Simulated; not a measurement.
## Elastic constant C66 of 1T (CdI2-type) ZrS2 at several levels of theory

No measured value is used here.

```csv
level (code),value (GPa),cell (Å³/atom)
LDA,57.2,21.09
PBE,___,26.54
PBEsol,___,22.36
PBE-D3(BJ),55.2,21.81
PBE-D4,54.0,22.36
r²SCAN,54.0,23.98
r²SCAN+rVV10,57.1,22.84
HSE06-D3(BJ),61.7,21.37
```

Task: Fill in the missing entries.

Result: 
- PBE, value (GPa): 44.7
- PBEsol, value (GPa): 53.4

LDA: LDA has no dispersion term either, though it tends to give short spacings of layers, chains or molecules. PBE, PBEsol, r²SCAN: the cell comes from a level without a dispersion term, which matters for the spacing of layers, chains or molecules. PBE-D3(BJ), PBE-D4, HSE06-D3(BJ): the dispersion coefficients are held fixed in the derivatives. Each level is taken at its own relaxed cell. Cutoffs differ between the levels. The program's density-functional and Hartree–Fock values are scalar-relativistic unless marked +SOC, with PAW data made under PBE.
